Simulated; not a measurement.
# Volume per atom (Å³) in related cells

A. La (P6₃/mmc)
B. Eu (bcc, Im-3m), parallel moments
C. Gd (hcp, P6₃/mmc), parallel moments
D. Yb (fcc, Fm-3m)

Plane-wave PAW calculations with the program, its default PAW set. Each column's cells are at rest at that level. No structure search was made; lower ones may exist.

| cell | PBE |
|---|---|
| A | 37.26 |
| B | 42.28 |
| C | 33.84 |
| D | 35.79 |

With PBE the value is lowest for C and highest for B.
